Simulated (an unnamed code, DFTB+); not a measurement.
## Redistribution: CH4O + C3H4S → CH4S + C3H4O

Species: CH4O (methanol) `CO`, singlet; C3H4S (2-propyne-1-thiol) `C#CCS`, singlet; CH4S (methanethiol) `CS`, singlet; C3H4O (propargyl alcohol) `C#CCO`, singlet. The partners trade OH for SH; both sit on C, so the bond types are kept.

Shapes, held fixed at every level: PBE0-D4/def2-TZVP. Flexible molecules stand in one conformer, not always the lowest. Programs: unnamed code, DFTB+ 25.1. The zero-point and thermal change to 298 K, harmonic and unscaled (PBE0-D4/def2-TZVP), is -0.1 kJ/mol.

(1) Estimate ΔH(298 K) of this reaction.

Answers

(1) The highest level, CCSD(T)/CBS estimate, gives ΔH(298 K) = -9.4 kJ/mol; the levels span -13.4 to -5.8. The column of differences is taken from that level and isn't an error. No measured value is set beside it here. The CBS estimate extrapolates MP2 from def2-TZVPP and def2-QZVPP and adds CCSD(T) − MP2 in the triple-zeta set, cores frozen. Core time is wall time times threads, on shared x86 and Arm servers, and rough.

| level | kind | ΔH(298 K) (kJ/mol) | less CCSD(T)/CBS estimate | core time (sum over the molecules) |
| --- | --- | --- | --- | --- |
| DFTB2 | semi-empirical | -5.8 | +3.6 | – |
| HF/def2-SVP | Hartree–Fock | -13.2 | -3.8 | – |
| HF/def2-TZVPP | Hartree–Fock | -12.3 | -2.9 | – |
| SPW92/def2-TZVPP | LDA | -13.4 | -4.0 | 8.9 s |
| BHLYP-D4/def2-TZVPP | global hybrid | -10.0 | -0.6 | 19 s |
| r2SCAN0-D4/def2-TZVPP | global hybrid | -12.4 | -3.0 | 32 s |
| wB97M-V/def2-TZVPP | range-separated hybrid | -11.8 | -2.4 | 62 s |
| CCSD(T)/CBS estimate | coupled cluster or CI | -9.4 | 0.0 | 7.2 min |

Hardware: 36 of the runs behind this took 1 to 4 threads of various AMD EPYC, Arm Neoverse and Intel Xeon processors (where recorded), plus one NVIDIA H100 GPU for one of the runs. Some hosts and some GPUs were shared with other jobs. The unnamed code was a development build.
